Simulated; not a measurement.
Reaction: OF2 (SMILES FOF) → F (doublet) + OF (SMILES [O]F, doublet) (the F-O bond breaks)
Each species at its own B3LYP-D3(BJ)/def2-TZVP minimum.

Total energies in hartree. UHF or UKS for unpaired electrons; spin-orbit terms are left out. Correlated methods leave the cores frozen. No relativity. The restricted determinant of F2O (FOF, singlet) is unstable towards broken spin symmetry in at least one set run.

```csv
species,HF/cc-pVTZ,CCSD(T)/cc-pVTZ,HF/cc-pVQZ,CCSD(T)/cc-pVQZ,CCSDT(Q)/cc-pVTZ
1: OF2 (SMILES FOF),-273.55831,-274.34919,-273.58061,-274.43575,-274.35176
2: F (doublet),-99.40552,-99.62036,-99.41377,-99.65026,-99.62061
"3: OF (SMILES [O]F, doublet)",-174.19254,-174.67003,-174.20651,-174.72344,-174.67215
```

Problem. Work out the bond dissociation energy (0 K, harmonic B3LYP-D3(BJ) zero-point energies) in kJ/mol: take Hartree-Fock from cc-pVQZ, extrapolate the CCSD(T) correlation energy as X^-3 (X = 3, 4), and add CCSDT(Q) - CCSD(T) in cc-pVTZ. The further terms named in the bracket sum to -0.00290 hartree. 1 hartree = 2625.5 kJ/mol.

Solution. 
Species 1: correlation (64·(-0.85514) - 27·(-0.79088))/37 = -0.90203; step -0.00257; E1 = -273.58061 + (-0.90203) + (-0.00257) = -274.48521
Species 2: correlation (64·(-0.23649) - 27·(-0.21484))/37 = -0.25229; step -0.00025; E2 = -99.41377 + (-0.25229) + (-0.00025) = -99.66631
Species 3: correlation (64·(-0.51693) - 27·(-0.47749))/37 = -0.54571; step -0.00212; E3 = -174.20651 + (-0.54571) + (-0.00212) = -174.75434
-1·E1 +1·E2 +1·E3 -0.00290 = 0.06166 hartree = 161.9 kJ/mol.
